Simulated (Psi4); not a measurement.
# A workflow on SF4 (sulfur tetrafluoride), part 2 of 3

Psi4 1.11. The steps go on from the part before.

## (4) The doublet cation: a geometry optimisation at UCAM-B3LYP/def2-SVPD (density fitting) (run 3)

The input, calc.dat:

```
memory 1600 MB

molecule {
  1 2
  F     -0.572265    -0.231816     1.196152
  S      0.065660    -0.366747    -0.249368
  F      1.563001    -0.466897     0.502170
  F     -1.465863    -0.075483    -0.871042
  F      0.408333     1.147225    -0.573663
  symmetry c1
}

set basis def2-SVPD
set reference uks
set geom_maxiter 50

result, w = opt("cam-b3lyp", return_wfn=True)
```

Started as:

```bash
$ psi4 -i calc.dat -o calc.out -n 1
```

calc.out:

```text
Psi4 1.11 release

gradient() will perform analytic gradient computation.

   => Loading Basis Set <=

    Name: DEF2-SVPD
    Role: ORBITAL
    Keyword: BASIS

         ---------------------------------------------------------
                                   SCF
                              UKS Reference
                        1 Threads,   1525 MiB Core
         ---------------------------------------------------------

  ==> Geometry <==

    Molecular point group: c1
    Full point group: C1

    Geometry (in Angstrom), charge = 1, multiplicity = 2:

       Center              X                  Y                   Z               Mass
    ------------   -----------------  -----------------  -----------------  -----------------
         F           -0.579955470000    -0.188851368191     1.225369556152    18.998403162730
         S            0.057969530000    -0.323782368191    -0.220150443848    31.972071174400
         F            1.555310530000    -0.423932368191     0.531387556152    18.998403162730
         F           -1.473553470000    -0.032518368191    -0.841824443848    18.998403162730
         F            0.400642530000     1.190189631809    -0.544445443848    18.998403162730

  Running in c1 symmetry.

  Rotational constants: A =      0.21297  B =      0.13097  C =      0.10313 [cm^-1]
  Rotational constants: A =   6384.71862  B =   3926.33395  C =   3091.62603 [MHz]
  Nuclear repulsion =  293.166538526812872

  Charge       = 1
  Multiplicity = 2
  Electrons    = 51
  Nalpha       = 26
  Nbeta        = 25

  ==> Algorithm <==

  SCF Algorithm Type is DF.
  DIIS enabled.
  MOM disabled.
  Fractional occupation disabled.
  Guess Type is SAD.
  Energy threshold   = 1.00e-08
  Density threshold  = 1.00e-08
  Integral threshold = 1.00e-12

  ==> Primary Basis <==

  Basis Set: DEF2-SVPD
    Blend: DEF2-SVPD
    Number of shells: 47
    Number of basis functions: 119
    Number of Cartesian functions: 129
    Spherical Harmonics?: true
    Max angular momentum: 2

  ==> DFT Potential <==

   => LibXC <=

    Version 7.1.2

   => Composite Functional: CAM-B3LYP <=

    CAM-B3LYP Hyb-GGA Exchange-Correlation Functional

    Deriv               =              1
    GGA                 =           TRUE
    Meta                =          FALSE

    Exchange Hybrid     =           TRUE
    MP2 Hybrid          =          FALSE

   => Exchange Functionals <=

    0.3500         Becke 88 [omega = 0.3300]
    0.4600   Short-range recipe for B88 functional - erf [omega = 0.3300]

   => Exact (HF) Exchange <=

    0.4600            HF,LR [omega = 0.3300]
    0.1900               HF

   => Correlation Functionals <=

    0.1900   Vosko, Wilk & Nusair (VWN5)
    0.8100   Lee, Yang & Parr

   => LibXC Density Thresholds  <==

    XC_HYB_GGA_XC_CAM_B3LYP:  1.00E-14

   => Molecular Quadrature <=

    Radial Scheme          =       TREUTLER
    Pruning Scheme         =           NONE
    Nuclear Scheme         =       TREUTLER

    Blocking Scheme        =         OCTREE
    BS radius alpha        =              1
    Pruning alpha          =              1
    Radial Points          =             75
    Spherical Points       =            302
    Total Points           =         110037
    Total Blocks           =            886
    Max Points             =            256
    Max Functions          =            117
    Weights Tolerance      =       1.00E-15

   => Loading Basis Set <=

    Name: (DEF2-SVPD AUX)
    Role: JKFIT
    Keyword: DF_BASIS_SCF

  ==> Integral Setup <==

  DFHelper Memory: AOs need 0.142 GiB; user supplied 0.784 GiB.
  SCF_SUBTYPE=INCORE selected. In-core MEM_DF algorithm will be used.
  Using in-core AOs.

  ==> MemDFJK: Density-Fitted J/K Matrices <==

    J tasked:                   Yes
    K tasked:                   Yes
    wK tasked:                  Yes
    Omega:                3.300E-01
    Memory [MiB]:               803
    Algorithm:                 Core
    Schwarz Cutoff:           1E-12
    Mask sparsity (%):       0.3955
    Fitting Condition:        1E-10

   => Auxiliary Basis Set <=

  Basis Set: (DEF2-SVPD AUX)
    Blend: DEF2-UNIVERSAL-JKFIT
    Number of shells: 138
    Number of basis functions: 436
    Number of Cartesian functions: 527
    Spherical Harmonics?: true
    Max angular momentum: 4

  Cached 100.0% of DFT collocation blocks in 0.333 [GiB].

  Minimum eigenvalue in the overlap matrix is 2.2460685297E-03.
  Reciprocal condition number of the overlap matrix is 3.1029620411E-04.
    Using symmetric orthogonalization.

  ==> Pre-Iterations <==

  SCF Guess: Superposition of Atomic Densities via on-the-fly atomic UHF (no occupation information).

   -------------------------
    Irrep   Nso     Nmo
   -------------------------
     A        119     119
   -------------------------
    Total     119     119
   -------------------------

  ==> Iterations <==

                           Total Energy        Delta E     RMS |[F,P]|

   @DF-UKS iter SAD:  -796.89797971717803   -7.96898e+02   0.00000e+00
   @DF-UKS iter   1:  -796.24710182266813    6.50878e-01   6.59815e-03 ADIIS/DIIS
   @DF-UKS iter   2:  -795.91829528225810    3.28807e-01   1.10747e-02 ADIIS/DIIS
   @DF-UKS iter   3:  -796.51763223651642   -5.99337e-01   7.20699e-04 ADIIS/DIIS
   @DF-UKS iter   4:  -796.51964198990947   -2.00975e-03   5.53421e-04 ADIIS/DIIS
   @DF-UKS iter   5:  -796.52111935953519   -1.47737e-03   1.62643e-04 ADIIS/DIIS
   @DF-UKS iter   6:  -796.52140249793456   -2.83138e-04   6.20126e-05 DIIS
   @DF-UKS iter   7:  -796.52152020595361   -1.17708e-04   1.64949e-05 DIIS
   @DF-UKS iter   8:  -796.52153039035909   -1.01844e-05   7.21134e-06 DIIS
   @DF-UKS iter   9:  -796.52153175368596   -1.36333e-06   2.02440e-06 DIIS
   @DF-UKS iter  10:  -796.52153192992819   -1.76242e-07   7.04894e-07 DIIS
   @DF-UKS iter  11:  -796.52153196213931   -3.22111e-08   3.87423e-07 DIIS
   @DF-UKS iter  12:  -796.52153197083567   -8.69636e-09   3.56647e-07 DIIS
   @DF-UKS iter  13:  -796.52153197289624   -2.06057e-09   1.51092e-07 DIIS
   @DF-UKS iter  14:  -796.52153197413622   -1.23998e-09   5.48812e-08 DIIS
   @DF-UKS iter  15:  -796.52153197423263   -9.64064e-11   4.11387e-08 DIIS
   @DF-UKS iter  16:  -796.52153197425355   -2.09184e-11   1.10487e-08 DIIS
   @DF-UKS iter  17:  -796.52153197425241    1.13687e-12   2.65506e-09 DIIS
  Energy and wave function converged.
[... 8 lines left out ...]
   @Spin Contamination Metric:   1.508536965E-02
   @S^2 Expected:                7.500000000E-01
   @S^2 Observed:                7.650853697E-01
   @S   Expected:                5.000000000E-01
   @S   Observed:                5.000000000E-01
[... 38 lines left out ...]
    Final Occupation by Irrep:
[... 6 lines left out ...]
  @DF-UKS Final Energy:  -796.52153197425241
[... 3 lines left out ...]
    Nuclear Repulsion Energy =            293.1665385268128716
    One-Electron Energy =               -1672.0008380433391721
    Two-Electron Energy =                 632.8001388218366401
    DFT Exchange-Correlation Energy =     -50.4873712795628293
    Empirical Dispersion Energy =           0.0000000000000000
    VV10 Nonlocal Energy =                  0.0000000000000000
    Total Energy =                       -796.5215319742524116
[... 23 lines left out ...]
 Dipole X            :          0.0325690            0.0935595            0.1261285
 Dipole Y            :         -0.1819748           -0.5225662           -0.7045410
 Dipole Z            :         -0.1237060           -0.3553102           -0.4790162
[... 183 lines left out ...]
    Weights Tolerance      =       1.00E-15
[... 63 lines left out ...]
                           Total Energy        Delta E     RMS |[F,P]|
[... 1 line left out ...]
   @DF-UKS iter   0:  -796.52153197344410   -7.96522e+02   1.17105e-09
   @DF-UKS iter   1:  -796.52153197344376    3.41061e-13   1.12293e-09 DIIS
  Energy and wave function converged.
[... 8 lines left out ...]
   @Spin Contamination Metric:   1.508539491E-02
   @S^2 Expected:                7.500000000E-01
   @S^2 Observed:                7.650853949E-01
   @S   Expected:                5.000000000E-01
   @S   Observed:                5.000000000E-01
[... 31 lines left out ...]
      26A     -0.534736    27A     -0.326796    28A     -0.245969
      29A     -0.199975    30A     -0.134231    31A     -0.088456
      32A     -0.087693    33A     -0.081049    34A     -0.010940
[... 27 lines of this table left out ...]
     116A      3.268114   117A      3.270817   118A      3.402150
     119A      3.430390

    Final Occupation by Irrep:
              A
    DOCC [    25 ]
    SOCC [     1 ]
    NA   [    26 ]
    NB   [    25 ]

  @DF-UKS Final Energy:  -796.52153197344376

   => Energetics <=

    Nuclear Repulsion Energy =            293.1665385268128716
    One-Electron Energy =               -1672.0008375968127439
    Two-Electron Energy =                 632.8001384427840321
    DFT Exchange-Correlation Energy =     -50.4873713462279952
    Empirical Dispersion Energy =           0.0000000000000000
    VV10 Nonlocal Energy =                  0.0000000000000000
    Total Energy =                       -796.5215319734437571

  UHF NO Occupations:
  HONO-2 :   24  A 1.9987395
  HONO-1 :   25  A 1.9939640
  HONO-0 :   26  A 1.0000000
  LUNO+0 :   27  A 0.0060360
  LUNO+1 :   28  A 0.0012605
  LUNO+2 :   29  A 0.0000542
  LUNO+3 :   30  A 0.0000509

Computation Completed

Properties will be evaluated at   0.000000,   0.000000,   0.000000 [a0]

Properties computed using the SCF density matrix

 Multipole Moments:

 ------------------------------------------------------------------------------------
     Multipole            Electronic (a.u.)      Nuclear  (a.u.)        Total (a.u.)
 ------------------------------------------------------------------------------------

 L = 1.  Multiply by 2.5417464519 to convert [e a0] to [Debye]
 Dipole X            :          0.0325690            0.0935595            0.1261285
 Dipole Y            :         -0.1819747           -0.5225662           -0.7045409
 Dipole Z            :         -0.1237059           -0.3553102           -0.4790162
 Magnitude           :                                                    0.8612449

 ------------------------------------------------------------------------------------

	total time  =          3 seconds =       0.05 minutes

         ------------------------------------------------------------
                                   SCF GRAD
         ------------------------------------------------------------

  ==> Geometry <==

    Molecular point group: c1
    Full point group: C1

    Geometry (in Angstrom), charge = 1, multiplicity = 2:

       Center              X                  Y                   Z               Mass
    ------------   -----------------  -----------------  -----------------  -----------------
         F           -0.579955470000    -0.188851368191     1.225369556152    18.998403162730
         S            0.057969530000    -0.323782368191    -0.220150443848    31.972071174400
         F            1.555310530000    -0.423932368191     0.531387556152    18.998403162730
         F           -1.473553470000    -0.032518368191    -0.841824443848    18.998403162730
         F            0.400642530000     1.190189631809    -0.544445443848    18.998403162730

  Nuclear repulsion =  293.166538526812872

  ==> Basis Set <==

  Basis Set: DEF2-SVPD
    Blend: DEF2-SVPD
    Number of shells: 47
    Number of basis functions: 119
    Number of Cartesian functions: 129
    Spherical Harmonics?: true
    Max angular momentum: 2

  ==> DFJKGrad: Density-Fitted SCF Gradients <==

    Gradient:                    1
    J tasked:                  Yes
    K tasked:                  Yes
    wK tasked:                 Yes
    Omega:               3.300E-01
    Integrals threads:           1
    Memory [MiB]:             1144
    Schwarz Cutoff:          1E-12
    Fitting Condition:       1E-10

   => Auxiliary Basis Set <=

  Basis Set: (DEF2-SVPD AUX)
    Blend: DEF2-UNIVERSAL-JKFIT
    Number of shells: 138
    Number of basis functions: 436
    Number of Cartesian functions: 527
    Spherical Harmonics?: true
    Max angular momentum: 4

  ==> DFT Potential <==

   => LibXC <=

    Version 7.1.2

   => Composite Functional: CAM-B3LYP <=

    CAM-B3LYP Hyb-GGA Exchange-Correlation Functional

    Deriv               =              1
    GGA                 =           TRUE
    Meta                =          FALSE

    Exchange Hybrid     =           TRUE
    MP2 Hybrid          =          FALSE

   => Exchange Functionals <=

    0.3500         Becke 88 [omega = 0.3300]
    0.4600   Short-range recipe for B88 functional - erf [omega = 0.3300]

   => Exact (HF) Exchange <=

    0.4600            HF,LR [omega = 0.3300]
    0.1900               HF

   => Correlation Functionals <=

    0.1900   Vosko, Wilk & Nusair (VWN5)
    0.8100   Lee, Yang & Parr

   => LibXC Density Thresholds  <==

    XC_HYB_GGA_XC_CAM_B3LYP:  1.00E-14

   => Molecular Quadrature <=

    Radial Scheme          =       TREUTLER
    Pruning Scheme         =           NONE
    Nuclear Scheme         =       TREUTLER

    Blocking Scheme        =         OCTREE
    BS radius alpha        =              1
    Pruning alpha          =              1
    Radial Points          =             75
    Spherical Points       =            302
    Total Points           =         110037
    Total Blocks           =            886
    Max Points             =            256
    Max Functions          =            117
    Weights Tolerance      =       1.00E-15

  -Total Gradient:
     Atom            X                  Y                   Z
    ------   -----------------  -----------------  -----------------
       1       -0.009636655858     0.014468909645     0.025380260150
       2        0.017620172382    -0.098429213355    -0.066920029830
       3        0.018083145426     0.023963180421     0.028685510878
       4       -0.027720518987     0.029882436628     0.007918878587
       5        0.001620608784     0.030299640173     0.005061432681

	total time  =          5 seconds =       0.08 minutes

    			-----------------------------------------

    			 OPTKING 3.0: for geometry optimizations

    			        with contributions from

    			-----------------------------------------

	                            ===> Fragment 1 <==

	 Z (Atomic Numbers)          Masses                          Geom
	       9.000000            18.998403         -1.09595700 -0.35687736  2.31561286
	      16.000000            31.972071          0.10954654 -0.61186000 -0.41602405
	       9.000000            18.998403          2.93911094 -0.80111607  1.00417695
	       9.000000            18.998403         -2.78461249 -0.06145081 -1.59081764
	       9.000000            18.998403          0.75710466  2.24913244 -1.02885278

	 - Coordinate -           - BOHR/RAD -       - ANG/DEG -
	 R(1,2)           =         2.996681           1.585775
	 R(2,3)           =         3.171628           1.678353
	 R(2,4)           =         3.171632           1.678355
[... 19 lines of this table left out ...]
	 l(3,2,4)         =         3.141593         180.000000

TypeError: must be real number, not NoneType

Printing out the relevant lines from the Psithon --> Python processed input file:
    """)
    core.IO.set_default_namespace("")
    core.set_global_option("BASIS", "def2-SVPD")
    core.set_global_option("REFERENCE", "uks")
    core.set_global_option("GEOM_MAXITER", 50)
--> result, w = opt("cam-b3lyp", return_wfn=True)

!------------------------------------!
!                                    !
!  must be real number, not NoneType !
!                                    !
!------------------------------------!

    Psi4 run time: 0:00:39.93
```

It took 42 s on 1 thread of AMD EPYC 7R43 (Zen 3), shared host; peak memory 0.73 GiB.

The program broke off before the end.

## (5) The doublet anion: a single-point energy at UCAM-B3LYP/def2-SVPD (density fitting) (run 4)

The input, f4s.dat:

```
memory 1.6 GB

molecule molecule1 {
  -1 2
  F     -0.572265    -0.231816     1.196152
  S      0.065660    -0.366747    -0.249368
  F      1.563001    -0.466897     0.502170
  F     -1.465863    -0.075483    -0.871042
  F      0.408333     1.147225    -0.573663
  units angstrom
  symmetry c1
}

set {
  reference uks
}

E = energy('cam-b3lyp/def2-SVPD')
```

Started as:

```bash
$ psi4 -i f4s.dat -o f4s.out -n 1
```

f4s.out, shortened:

```text
[...]
  Running in c1 symmetry.
[...]
  Nuclear repulsion =  293.166538526812872
[...]
  Multiplicity = 2
[...]
  Nalpha       = 27
  Nbeta        = 26
[...]
    Number of basis functions: 119
[...]
   @DF-UKS iter   1:  -796.84102233658894    5.69574e-02   6.01452e-03 DIIS/ADIIS
[...]
   @DF-UKS iter   9:  -797.01895632836499   -6.62569e-07   7.94488e-07 DIIS
[...]
   @S^2 Observed:                7.530240001E-01
[...]
  @DF-UKS Final Energy:  -797.01895632836499
   => Energetics <=
    Nuclear Repulsion Energy =            293.1665385268128716
    One-Electron Energy =               -1701.2235589211145452
    Two-Electron Energy =                 662.0637961064448973
    DFT Exchange-Correlation Energy =     -51.0257320405083021
    Empirical Dispersion Energy =           0.0000000000000000
    VV10 Nonlocal Energy =                  0.0000000000000000
    Total Energy =                       -797.0189563283649932
[...]
```

Wall time 19 s (1 thread of AMD EPYC 7R43 (Zen 3), shared host); peak memory 0.69 GiB.

[end of part 2 of 3]
